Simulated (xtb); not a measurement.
C2H4N, quartet, at a GFN2-xTB geometry of the parent state (a state made from the parent by changing its charge; the spin is typed, not shown lowest); GFN2-xTB in xtb 6.7.1.

Here is a job for xtb.
```
$ xtb mol.xyz --gfn 2 --chrg 0 --uhf 3 --json

# file mol.xyz
7

C     -0.16079522    -0.43123962     0.82496890
N     -0.04690199     0.84606507     0.03823031
C     -0.06119334    -0.43157791    -0.65959021
H      0.89857707     1.26186457     0.00389369
H     -0.96343833    -0.59326471    -1.26661453
H      0.87775281    -0.71036885     1.24431280
H      0.84735364    -0.70378134    -1.24147629
```

It wrote (shortened):

```
   ID    Z sym.   atoms
    1    6 C      1, 3
    2    7 N      2
    3    1 H      4-7

           -------------------------------------------------
          |                Calculation Setup                |
           -------------------------------------------------

           -------------------------------------------------
          |                 G F N 2 - x T B                 |
           -------------------------------------------------

          ...................................................
          :                      SETUP                      :
          :.................................................:
          :  # basis functions                  16          :
          :  # atomic orbitals                  16          :
          :  # shells                           10          :
          :  # electrons                        17          :
          :  max. iterations                   250          :
          :  Hamiltonian                  GFN2-xTB          :
          :  restarted?                      false          :
          :  GBSA solvation                  false          :
          :  PC potential                    false          :
          :  electronic temp.          300.0000000     K    :
          :  accuracy                    1.0000000          :
          :  -> integral cutoff          0.2500000E+02      :
          :  -> integral neglect         0.1000000E-07      :
          :  -> SCF convergence          0.1000000E-05 Eh   :
          :  -> wf. convergence          0.1000000E-03 e    :
          :  Broyden damping             0.4000000          :
          :  net charge                          0          :
          :  unpaired electrons                  3          :
          ...................................................

 iter      E             dE          RMSdq      gap      omega  full diag
   1     -8.7965575 -0.879656E+01  0.406E+00    3.05       0.0  T
   2     -8.8055423 -0.898486E-02  0.381E+00    2.61       1.0  T
   3     -8.8510513 -0.455090E-01  0.165E+00    2.88       1.0  T
   4     -8.8516580 -0.606678E-03  0.685E-01    2.74       1.0  T
   5     -8.8530675 -0.140949E-02  0.161E-01    2.74       1.0  T
   6     -8.8531437 -0.762826E-04  0.771E-02    2.74       1.0  T
   7     -8.8531511 -0.732752E-05  0.297E-02    2.74       1.3  T
   8     -8.8531529 -0.182002E-05  0.791E-03    2.75       4.8  T
   9     -8.8531531 -0.177089E-06  0.242E-03    2.75      15.6  T
  10     -8.8531531 -0.568470E-08  0.642E-04    2.75      58.8  T
  11     -8.8531531 -0.135447E-08  0.715E-05    2.75     528.4  T

   *** convergence criteria satisfied after 11 iterations ***

         :::::::::::::::::::::::::::::::::::::::::::::::::::::
         ::                     SUMMARY                     ::
         :::::::::::::::::::::::::::::::::::::::::::::::::::::
         :: total energy              -8.761839345276 Eh    ::
         :: gradient norm              0.283786587498 Eh/a0 ::
         :: HOMO-LUMO gap              2.746458826233 eV    ::
         ::.................................................::
         :: SCC energy                -8.853152918143 Eh    ::
         :: -> isotropic ES            0.005727149700 Eh    ::
         :: -> anisotropic ES          0.003568860220 Eh    ::
         :: -> anisotropic XC          0.010397266183 Eh    ::
         :: -> dispersion             -0.002199082916 Eh    ::
         :: repulsion energy           0.091313572866 Eh    ::
         :: add. restraining           0.000000000000 Eh    ::
         :: total charge               0.000000000000 e     ::
         :::::::::::::::::::::::::::::::::::::::::::::::::::::

           -------------------------------------------------
          |                Property Printout                |
           -------------------------------------------------

    * Orbital Energies and Occupations

         #    Occupation            Energy/Eh            Energy/eV
      -------------------------------------------------------------
         1        2.0000           -0.6610140             -17.9871
         2        2.0000           -0.5777221             -15.7206
         3        2.0000           -0.5636269             -15.3371
         4        2.0000           -0.5387506             -14.6601
         5        2.0000           -0.4882136             -13.2850
         6        2.0000           -0.4540286             -12.3547
         7        2.0000           -0.4373530             -11.9010
         8        1.0000           -0.4150405             -11.2938
         9        1.0000           -0.3466684              -9.4333
        10        1.0000           -0.0854136              -2.3242 (HOMO)
        11                          0.0155169               0.4222 (LUMO)
        12                          0.0734780               1.9994
        13                          0.1067437               2.9046
        14                          0.1766971               4.8082
        15                          0.2299751               6.2579
        16                          0.2854965               7.7688
      -------------------------------------------------------------
                  HL-Gap            0.1009305 Eh            2.7465 eV
             Fermi-level           -0.2305725 Eh           -6.2742 eV

     #   Z          covCN         q      C6AA      α(0)
     1   6 C        2.791    -0.074    29.833     8.947
     2   7 N        2.669    -0.179    24.872     7.407
     3   6 C        3.729    -0.034    21.281     6.586
     4   1 H        0.859     0.146     1.429     1.872
     5   1 H        0.923     0.089     1.887     2.148
     6   1 H        0.910     0.020     2.732     2.586
     7   1 H        0.921     0.031     2.568     2.506

 Mol. C6AA /au·bohr⁶  :        434.900895
 Mol. C8AA /au·bohr⁸  :       9547.417379
 Mol. α(0) /au        :         32.051700

Wiberg/Mayer (AO) data.
largest (>0.10) Wiberg bond orders for each atom

 ---------------------------------------------------------------------------
     #   Z sym  total        # sym  WBO       # sym  WBO       # sym  WBO
 ---------------------------------------------------------------------------
     1   6 C    2.646 --     6 H    0.978     2 N    0.824     3 C    0.749
     2   7 N    2.942 --     3 C    1.090     4 H    0.945     1 C    0.824
     3   6 C    3.659 --     2 N    1.090     7 H    0.924     5 H    0.884
                             1 C    0.749
     4   1 H    0.978 --     2 N    0.945
     5   1 H    0.985 --     3 C    0.884
     6   1 H    0.997 --     1 C    0.978
     7   1 H    0.996 --     3 C    0.924
 ---------------------------------------------------------------------------

Topologies differ in total number of bonds
Writing topology from bond orders to xtbtopo.mol

molecular dipole:
                 x           y           z       tot (Debye)
 q only:        0.212      -0.018      -0.324
   full:        0.546       0.053      -0.633       2.128
molecular quadrupole (traceless):
                xx          xy          yy          xz          yz          zz
 q only:        0.310       0.998      -0.197       0.575       0.472      -0.113
  q+dip:        2.793       1.081      -1.511       1.212       0.814      -1.282
   full:        2.297       1.146      -1.197       1.137       0.571      -1.100

           -------------------------------------------------
          | TOTAL ENERGY               -8.761839345276 Eh   |
          | GRADIENT NORM               0.283786587498 Eh/α |
          | HOMO-LUMO GAP               2.746458826233 eV   |
           -------------------------------------------------

normal termination of xtb
```
